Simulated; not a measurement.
Ideal-gas functions of H₆SSi₂ (`[SiH3][SiH2]S`) at 800 K and 1 bar, from a frequency run at PBE0-D4/def2-TZVP.

Molar mass 94.29 g/mol, point group Cs (symmetry number 1), electronic degeneracy 1, moments of inertia 50.468, 222.52, 261.245 u Å². Harmonic wavenumbers (cm⁻¹, unscaled): 76, 115, 158, 360, 411, 481, 529, 583, 677, 706, 800, 883, 934, 935, 951, 2205, 2210, 2219, 2231, 2235, 2704.

Use S(trans) = R[1.5 ln M + 2.5 ln T − 1.1517]; rotational temperatures θ = 24.2544 K / I; S(rot) = R[ln(√π/σ · √(T³/θAθBθC)) + 1.5]; for each mode x = 1.438777 ν̃/T, S = R[x/(eˣ − 1) − ln(1 − e⁻ˣ)] and H = RT x/(eˣ − 1); 1 cm⁻¹ = 0.0119627 kJ/mol; R = 8.31446 J/(mol·K).

Task: By hand: the entropy, in J/(mol·K).

Result: Translation 186.1. Rotation: θ = 0.4806, 0.109, 0.0928 K, giving 122.7. Vibration, mode by mode: 24.87, 21.43, 18.80, 12.07, 11.01, 9.77, 9.04, 8.29, 7.17, 6.87, 5.97, 5.29, 4.92, 4.91, 4.80, 0.80, 0.79, 0.78, 0.77, 0.76, 0.38, in all 159.5. Electronic 0.0. Sum 468.3 J/(mol·K).

Task: By hand: H − E and G − E in kJ/mol, counted from the electronic energy.

Result: Zero-point energy ½ × 22403 × 0.0119627 = 134.0; thermal vibration 61.9; translation, rotation and pV give 4 RT = 26.6. H − E = 222.5 kJ/mol, and G − E = 222.5 − 800 × 468.3/1000 = -152.1 kJ/mol.

Vibration gives 34 % of the entropy, 46.3 J/(mol·K) of it from the modes under 150 cm⁻¹: soft modes count most, and the harmonic formula is weakest for them. The sum counts one conformer and one mirror image; others add a mixing term.

Wall-clock times of runs on this molecule (9 atoms): PBE0-D4/def2-TZVP relaxation, 16 s; PBE0-D4/def2-TZVP vibrational analysis, 1.8 min. They ran on 2 threads of Arm Neoverse V1. The hosts were shared, so the times are rough. The program was a development build.
